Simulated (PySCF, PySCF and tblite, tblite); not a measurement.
# C₄H₈N₂: a scan of pyramidal angle

How do energy and shieldings of C₄H₈N₂ (`CN=C1CNC1`) change along pyramidal angle?

Computed with tblite 0.8.0 (tight binding) and PySCF 2.14.0 (DFT, with response routines of our own); each step states its level. Atoms count from 0 throughout.

## (1) The molecule as given

14 atoms, charge 0, multiplicity 1; geometry from: force field or distance geometry start.

Bonds of the start (Å): C0–H6 1.09, C0–H7 1.09, C0–H8 1.10, C0–N1 1.48, C2–C3 1.49, C2–C5 1.52, C3–H10 1.10, C3–H9 1.10, C3–N4 1.47, C5–H12 1.08, C5–H13 1.09, N1–C2 1.28, N4–C5 1.49, N4–H11 1.02.

## (2) GFN2-xTB relaxation, start minimum

Job settings and geometry (Å):

```
{"job": {"xc": "GFN2-xTB", "basis": "xTB", "kind": "relax"}, "charge": 0, "multiplicity": 1}
C      2.186000    -0.102400    -0.207900
N      1.021500     0.597500    -0.784500
C     -0.077100     0.309300    -0.199000
C     -0.531400    -0.560900     0.924400
N     -1.844500     0.093900     0.805300
C     -1.492000     0.794000    -0.458400
H      2.052300    -1.184000    -0.244700
H      3.073700     0.151700    -0.790000
H      2.367700     0.214500     0.825700
H     -0.031400    -0.387100     1.888400
H     -0.535100    -1.635300     0.686500
H     -2.638300    -0.544400     0.714700
H     -1.944500     0.375000    -1.347100
H     -1.607600     1.877700    -0.426800
```

Command:

```console
> OMP_NUM_THREADS=1 python ens_run.py task.json out
```

One launch serves the whole session.

Log:

```text
step      E/eV     max force
  0    -501.45101    2.415
  1    -501.51328    2.116
  2    -501.54655    0.545
  3    -501.55453    0.242
  4    -501.56055    0.144
  5    -501.56260    0.118
  6    -501.56442    0.100
  7    -501.56616    0.106
  8    -501.56813    0.128
  9    -501.56983    0.129
 10    -501.57109    0.100
 11    -501.57204    0.068
 12    -501.57306    0.078
 13    -501.57429    0.114
 14    -501.57545    0.116
 15    -501.57634    0.085
 16    -501.57716    0.082
 17    -501.57813    0.099
 18    -501.57928    0.100
 19    -501.58047    0.112
 20    -501.58152    0.088
 21    -501.58232    0.074
 22    -501.58284    0.058
 23    -501.58310    0.034
 24    -501.58321    0.023
 25    -501.58328    0.026
 26    -501.58335    0.028
 27    -501.58340    0.019
 28    -501.58345    0.018
 29    -501.58348    0.012
 30    -501.58350    0.014
 31    -501.58351    0.012
 32    -501.58353    0.010
 33    -501.58355    0.011
 34    -501.58357    0.013
 35    -501.58359    0.013
 36    -501.58362    0.013
 37    -501.58365    0.015
 38    -501.58368    0.015
 39    -501.58372    0.017
 40    -501.58375    0.019
 41    -501.58380    0.019
 42    -501.58387    0.026
 43    -501.58401    0.041
 44    -501.58428    0.059
 45    -501.58471    0.082
 46    -501.58541    0.094
 47    -501.58655    0.074
 48    -501.58727    0.134
 49    -501.58833    0.142
 50    -501.58965    0.130
 51    -501.59135    0.189
 52    -501.59192    0.085
 53    -501.59357    0.065
 54    -501.59404    0.256
 55    -501.59556    0.065
 56    -501.59640    0.058
 57    -501.59393    0.370
 58    -501.59837    0.053
 59    -501.59928    0.054
 60    -501.57753    0.725
 61    -501.60011    0.054
 62    -501.60075    0.055
 63    -501.58668    0.663
 64    -501.60208    0.050
 65    -501.60302    0.047
 66    -501.58817    0.682
 67    -501.60446    0.047
 68    -501.60544    0.049
 69    -501.59872    0.522
 70    -501.60721    0.047
 71    -501.60818    0.053
 72    -501.60766    0.306
 73    -501.61020    0.057
 74    -501.61096    0.061
 75    -501.61258    0.161
 76    -501.61376    0.061
 77    -501.61464    0.040
 78    -501.61530    0.067
 79    -501.61556    0.052
 80    -501.61582    0.051
 81    -501.61629    0.061
 82    -501.61679    0.069
 83    -501.61729    0.063
 84    -501.61772    0.055
 85    -501.61805    0.043
 86    -501.61834    0.040
 87    -501.61868    0.065
 88    -501.61909    0.058
 89    -501.61965    0.067
 90    -501.62037    0.073
 91    -501.62104    0.076
 92    -501.62162    0.060
 93    -501.62220    0.051
 94    -501.62262    0.045
 95    -501.62296    0.038
 96    -501.62318    0.032
 97    -501.62329    0.022
 98    -501.62336    0.022
 99    -501.62341    0.022
100    -501.62346    0.017
101    -501.62348    0.015
102    -501.62350    0.013
103    -501.62351    0.012
104    -501.62353    0.013
105    -501.62355    0.013
106    -501.62357    0.015
107    -501.62360    0.017
108    -501.62364    0.016
109    -501.62369    0.016
110    -501.62374    0.016
111    -501.62379    0.014
112    -501.62382    0.012
113    -501.62384    0.008
114    -501.62386    0.008
115    -501.62387    0.007
116    -501.62388    0.006
117    -501.62389    0.005
118    -501.62389    0.005
119    -501.62390    0.004
120    -501.62390    0.004
121    -501.62390    0.003
122    -501.62390    0.003
```

The energy fell by 0.173 eV, and the atoms moved 0.44 Å (root mean square).

## (3) Relaxed scan, pyramidal angle

Job settings and geometry (Å):

```
{"job": {"xc": "GFN2-xTB", "basis": "xTB", "coordinate": [["t", [11, 3, 5, 4], 0.3333333333333333], ["t", [3, 5, 11, 4], 0.3333333333333333], ["t", [5, 11, 3, 4], 0.3333333333333333]], "kind": "drive"}, "charge": 0, "multiplicity": 1}
C      2.250820    -0.034223    -0.187885
N      1.046844     0.625594    -0.601506
C     -0.063254     0.302580    -0.132078
C     -0.631335    -0.681335     0.872524
N     -1.933646    -0.011101     0.731294
C     -1.446406     0.828551    -0.374858
H      2.095146    -0.829242     0.550507
H      2.726430    -0.450295    -1.076780
H      2.920218     0.720609     0.225914
H     -0.239004    -0.614510     1.890406
H     -0.589993    -1.724201     0.539119
H     -2.712592    -0.618369     0.506707
H     -1.837158     0.590350    -1.369248
H     -1.586749     1.895120    -0.187407
```

Log:

```text
point  coordinate     E/eV
  0     38.000     -501.62385
  1     46.300     -501.53717
```

## (4) Relaxed scan, pyramidal angle

job is that of step 3.

Log:

```text
point  coordinate     E/eV
  0     27.900     -501.56112
  1     14.300     -501.43357
  2      0.000     -501.37802
  3    -14.300     -501.43350
  4    -27.900     -501.56122
  5    -38.000     -501.62371
  6    -46.300     -501.53728
```

The highest point is number 2, 4.2 kcal/mol above the first.

## (5) Shieldings, coordinate held at -46.3: CAM-B3LYP/pcSseg-1

Job settings and geometry (Å):

```
{"job": {"kind": "nmr", "xc": "CAM-B3LYP", "basis": "pcSseg-1", "every": 1, "grid": 0, "pop": false}, "charge": 0, "multiplicity": 1}
C      2.241214     0.016299    -0.122076
N      1.034916     0.656368    -0.558587
C     -0.084251     0.255078    -0.177819
C     -0.662363    -0.817514     0.715051
N     -2.042581    -0.331895     0.407570
C     -1.469915     0.727307    -0.477827
H      2.083131    -0.790437     0.603513
H      2.745408    -0.382049    -1.003333
H      2.886632     0.779758     0.313500
H     -0.371631    -0.773431     1.767155
H     -0.513529    -1.836872     0.348864
H     -2.354737     0.151073     1.246823
H     -1.771085     0.582024    -1.517757
H     -1.691824     1.756786    -0.192820
```

Log:

```text
final grid: 11432 points
cycle   1  E = -266.4122547354  dE =  9.882e-01  |g| = 4.221e-01  |ddm| = 3.291e+00
cycle   2  E = -266.4018765198  dE =  1.038e-02  |g| = 5.207e-01  |ddm| = 8.413e-01
cycle   3  E = -266.4554098464  dE = -5.353e-02  |g| = 7.183e-02  |ddm| = 4.309e-01
cycle   4  E = -266.4563737197  dE = -9.639e-04  |g| = 3.371e-02  |ddm| = 7.012e-02
cycle   5  E = -266.4566040921  dE = -2.304e-04  |g| = 8.936e-03  |ddm| = 3.354e-02
cycle   6  E = -266.4566223056  dE = -1.821e-05  |g| = 2.532e-03  |ddm| = 1.000e-02
cycle   7  E = -266.4566238661  dE = -1.560e-06  |g| = 7.072e-04  |ddm| = 3.364e-03
cycle   8  E = -266.4566240518  dE = -1.857e-07  |g| = 1.938e-04  |ddm| = 1.577e-03
cycle   9  E = -266.4566240626  dE = -1.084e-08  |g| = 4.992e-05  |ddm| = 3.888e-04
cycle  10  E = -266.4566240633  dE = -7.068e-10  |g| = 1.719e-05  |ddm| = 8.219e-05
converged SCF energy = -266.4566240633

GIAO shielding tensors (ppm)
atom      isotropic    diamagn.    paramagn.     s11        s22        s33       span
  0 C      143.179     246.826    -103.647    121.185    133.071    175.281     54.096
  1 N      -93.923     329.389    -423.311   -444.789    -96.268    259.290    704.079
  2 C       10.656     252.455    -241.798    -86.815     13.646    105.138    191.953
  3 C      123.892     251.730    -127.838     91.997    124.286    155.392     63.395
  4 N      241.428     321.885     -80.457    213.654    253.103    257.527     43.873
  5 C      119.041     249.062    -130.021     81.022    121.830    154.271     73.249
  6 H       28.761      31.133      -2.372     25.343     28.880     32.060      6.717
  7 H       28.182      28.919      -0.737     25.321     26.529     32.697      7.375
  8 H       28.134      28.857      -0.723     25.252     26.640     32.510      7.258
  9 H       27.427      31.574      -4.147     23.677     27.272     31.332      7.654
 10 H       27.354      30.557      -3.204     23.126     27.504     31.430      8.304
 11 H       30.547      32.143      -1.595     24.406     29.301     37.935     13.529
 12 H       27.310      29.237      -1.927     23.697     26.671     31.563      7.867
 13 H       27.488      30.283      -2.795     24.293     26.553     31.620      7.327
```

Wall time 8.2 s (1 thread of Arm Neoverse V2, shared host); peak memory 0.65 GiB.

Key values: HOMO -8.30 eV, LUMO 1.18 eV; dipole 1.86 D.

The input is unsound on purpose (integration grid far too coarse), so these values are not to be used.

## (6) Shieldings, coordinate held at 0: CAM-B3LYP/pcSseg-1

Job settings and geometry (Å):

```
{"job": {"kind": "nmr", "xc": "CAM-B3LYP", "basis": "pcSseg-1", "every": 1, "grid": 0, "pop": false}, "charge": 0, "multiplicity": 1}
C      2.257945    -0.023203    -0.180320
N      1.051923     0.628170    -0.602855
C     -0.061294     0.286321    -0.156683
C     -0.625753    -0.733163     0.822442
N     -1.915112    -0.176743     0.517903
C     -1.448067     0.804010    -0.424463
H      2.101250    -0.820198     0.555271
H      2.744045    -0.434860    -1.065423
H      2.918845     0.736329     0.239088
H     -0.290725    -0.609874     1.862096
H     -0.482339    -1.782814     0.528030
H     -2.828601    -0.397516     0.849614
H     -1.791766     0.671370    -1.459105
H     -1.602244     1.853403    -0.139493
```

Log:

```text
final grid: 11432 points
cycle   1  E = -266.4104156943  dE =  1.086e+00  |g| = 4.111e-01  |ddm| = 3.307e+00
cycle   2  E = -266.4004568251  dE =  9.959e-03  |g| = 5.078e-01  |ddm| = 7.853e-01
cycle   3  E = -266.4510379185  dE = -5.058e-02  |g| = 6.364e-02  |ddm| = 4.065e-01
cycle   4  E = -266.4516628379  dE = -6.249e-04  |g| = 4.030e-02  |ddm| = 6.458e-02
cycle   5  E = -266.4519960769  dE = -3.332e-04  |g| = 6.237e-03  |ddm| = 3.541e-02
cycle   6  E = -266.4520054895  dE = -9.413e-06  |g| = 2.213e-03  |ddm| = 8.018e-03
cycle   7  E = -266.4520067300  dE = -1.240e-06  |g| = 6.248e-04  |ddm| = 3.027e-03
cycle   8  E = -266.4520068816  dE = -1.517e-07  |g| = 1.496e-04  |ddm| = 1.477e-03
cycle   9  E = -266.4520068886  dE = -6.996e-09  |g| = 4.900e-05  |ddm| = 3.133e-04
cycle  10  E = -266.4520068893  dE = -7.010e-10  |g| = 1.121e-05  |ddm| = 6.542e-05
converged SCF energy = -266.4520068893

GIAO shielding tensors (ppm)
atom      isotropic    diamagn.    paramagn.     s11        s22        s33       span
  0 C      142.596     246.418    -103.821    121.482    130.511    175.796     54.314
  1 N      -87.366     328.613    -415.980   -431.050    -92.705    261.655    692.705
  2 C       12.745     251.639    -238.894    -88.457     21.175    105.517    193.974
  3 C      124.543     249.053    -124.510    101.592    119.500    152.538     50.946
  4 N      268.741     324.454     -55.713    199.154    289.883    317.186    118.033
  5 C      119.144     246.856    -127.713     88.874    117.405    151.152     62.278
  6 H       28.790      30.745      -1.954     25.488     28.814     32.068      6.579
  7 H       28.142      28.679      -0.537     25.281     26.538     32.606      7.325
  8 H       28.126      28.522      -0.396     25.249     26.527     32.602      7.353
  9 H       27.037      30.166      -3.128     22.904     26.617     31.591      8.687
 10 H       27.041      30.292      -3.250     22.879     26.628     31.617      8.738
 11 H       31.570      32.423      -0.853     23.526     29.948     41.236     17.710
 12 H       27.099      29.175      -2.077     23.452     26.056     31.788      8.337
 13 H       27.116      29.095      -1.979     23.505     26.054     31.789      8.284
```

Wall time 8 s (1 thread of Arm Neoverse V2, shared host); peak memory 0.68 GiB.

Key values: HOMO -7.33 eV, LUMO 1.47 eV; dipole 1.77 D.

The input is unsound on purpose (integration grid far too coarse), so these values are not to be used.

## (7) Shieldings, coordinate held at 46.3: CAM-B3LYP/pcSseg-1

Job settings and geometry (Å):

```
{"job": {"kind": "nmr", "xc": "CAM-B3LYP", "basis": "pcSseg-1", "every": 1, "grid": 0, "pop": false}, "charge": 0, "multiplicity": 1}
C      2.227286    -0.074698    -0.228381
N      1.024952     0.595044    -0.630229
C     -0.075572     0.315226    -0.111384
C     -0.632802    -0.625239     0.931174
N     -2.004361    -0.080087     0.692374
C     -1.451776     0.852418    -0.336762
H      2.071699    -0.869675     0.510528
H      2.693440    -0.491787    -1.121699
H      2.905505     0.674314     0.182187
H     -0.298272    -0.415497     1.950785
H     -0.509400    -1.691903     0.730209
H     -2.497573    -0.801836     0.171852
H     -1.846276     0.734003    -1.347118
H     -1.573623     1.895461    -0.035466
```

Log:

```text
final grid: 11432 points
cycle   1  E = -266.4124892466  dE =  9.875e-01  |g| = 4.221e-01  |ddm| = 3.291e+00
cycle   2  E = -266.4021105433  dE =  1.038e-02  |g| = 5.207e-01  |ddm| = 8.415e-01
cycle   3  E = -266.4556476043  dE = -5.354e-02  |g| = 7.181e-02  |ddm| = 4.308e-01
cycle   4  E = -266.4566108712  dE = -9.633e-04  |g| = 3.372e-02  |ddm| = 7.011e-02
cycle   5  E = -266.4568413092  dE = -2.304e-04  |g| = 8.935e-03  |ddm| = 3.353e-02
cycle   6  E = -266.4568595201  dE = -1.821e-05  |g| = 2.531e-03  |ddm| = 1.002e-02
cycle   7  E = -266.4568610806  dE = -1.561e-06  |g| = 7.072e-04  |ddm| = 3.369e-03
cycle   8  E = -266.4568612664  dE = -1.857e-07  |g| = 1.937e-04  |ddm| = 1.579e-03
cycle   9  E = -266.4568612772  dE = -1.083e-08  |g| = 4.996e-05  |ddm| = 3.891e-04
cycle  10  E = -266.4568612779  dE = -7.075e-10  |g| = 1.720e-05  |ddm| = 8.224e-05
converged SCF energy = -266.4568612779

GIAO shielding tensors (ppm)
atom      isotropic    diamagn.    paramagn.     s11        s22        s33       span
  0 C      143.176     246.830    -103.654    121.182    133.034    175.313     54.131
  1 N      -93.957     329.356    -423.313   -444.917    -96.153    259.197    704.114
  2 C       10.627     252.372    -241.746    -86.828     13.630    105.079    191.907
  3 C      123.950     251.990    -128.039     91.897    124.401    155.554     63.657
  4 N      241.434     322.314     -80.880    213.613    253.091    257.599     43.986
  5 C      118.985     249.233    -130.247     80.952    121.810    154.194     73.242
  6 H       28.764      31.150      -2.386     25.344     28.885     32.062      6.717
  7 H       28.144      29.011      -0.867     25.267     26.643     32.522      7.255
  8 H       28.173      28.765      -0.591     25.312     26.520     32.687      7.374
  9 H       27.344      30.425      -3.081     23.117     27.497     31.418      8.301
 10 H       27.414      31.714      -4.300     23.664     27.252     31.325      7.661
 11 H       30.540      32.348      -1.808     24.399     29.297     37.925     13.526
 12 H       27.490      30.382      -2.892     24.295     26.553     31.622      7.326
 13 H       27.307      29.176      -1.869     23.696     26.670     31.555      7.858
```

Wall time 8.1 s (1 thread of Arm Neoverse V2, shared host); peak memory 0.71 GiB.

In short: HOMO -8.30 eV, LUMO 1.18 eV; dipole 1.86 D.

The input is unsound on purpose (integration grid far too coarse), so these values are not to be used.

[end of part 1 of 4]
